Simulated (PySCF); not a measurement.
Results of G0W0@PBE0 in PySCF (GTH pseudopotentials, Gaussian basis) for diamond.

The cell has the measured lattice: a = 3.5670 Å, b = 3.5670 Å, c = 3.5670 Å, α = 90.00°, β = 90.00°, γ = 90.00°.

Task: What does this level give for the band gap and smallest direct gap on the k points sampled?

Result: 
* **band gap**: 5.98 eV ± 0.1
* **smallest direct gap on the k points sampled**: 7.94 eV ± 0.06

Note: cell and atoms aren't relaxed at this level. The conduction band edge lies between Γ and X, off the k points sampled. The band gap therefore includes a shift of -0.64 eV taken from PBE's band path; on the sampled points alone it is 6.62 eV (Γ to X).

A ± is the spread of the extrapolation or the statistical error.

The computed numbers hold no vibrational or temperature effects.
